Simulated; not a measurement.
The same path of H5NSi (7 atoms, charge 0, multiplicity 1) was run twice with different band settings. Lost on the way: Si1–H2, Si1–H3. Made: H2–H3.

These are results of an electronic-structure code, RKS BLYP-D4/def2-SVP, not measurements.

Relaxed end points:

```xyz
7
Properties=species:S:1:pos:R:3
Si 0.170 0.065 0.109
H 0.158 0.062 1.622
H 1.609 0.112 -0.316
N -0.667 1.377 -0.696
H -1.689 1.406 -0.626
H -0.292 2.325 -0.585
H -0.466 -1.218 -0.340
```

```xyz
7
Properties=species:S:1:pos:R:3
Si 0.082 0.145 -1.194
H 1.196 -0.463 1.763
H 1.788 -0.196 1.353
N -0.940 1.514 -0.863
H -1.792 1.528 -0.291
H -0.728 2.446 -1.231
H -0.783 -0.844 -0.369
```

Common settings: movable images 5; climbing image yes; spring 5.0 eV/Å²; optimiser quadratic models (default); start path through a guess of the saddle point; iteration limit 60; end points relaxed.

| run | force threshold |
| --- | --- |
| 1 | 0.03 eV/Å |
| 2 | 0.5 eV/Å |

(1) What does each run give, and how far can it be trusted?

Results:

(1) Run 1: converged after 16 iterations, highest image 2.461 eV above the first end. Neighbouring images differ by up to 1.7 eV, so the band resolves the path poorly. A vibrational analysis at the climbing image gives one clearly imaginary mode, 1187i cm⁻¹: a first-order saddle point.
Run 2: converged after 5 iterations, highest image 2.593 eV above the first end. The threshold of 0.5 eV/Å is loose, so the images may lie well off the minimum-energy path. Neighbouring images differ by up to 1.2 eV, so the band resolves the path poorly. The order of the stationary point at the top wasn't checked.
The orbitals stay closed-shell, which can raise the energy where a bond breaks towards radicals; this wasn't checked here.

Wall times: BLYP-D4/def2-SVP relaxation (2 runs, 7 atoms), 6.5 to 10 s each; BLYP-D4/def2-SVP vibrational analysis, 29 s; BLYP-D4/def2-SVP path search (2 runs, 7 atoms), 33 to 89 s each. They ran on one thread of Arm Neoverse V1. Launch command: `dft run input.yaml --threads 1 --pin off --max-ram 2048MiB --backend cpu --events-out ev --progress --plain --runs-dir out`. Each time covers all that its run computed. The hosts were shared, and the program was a development build.
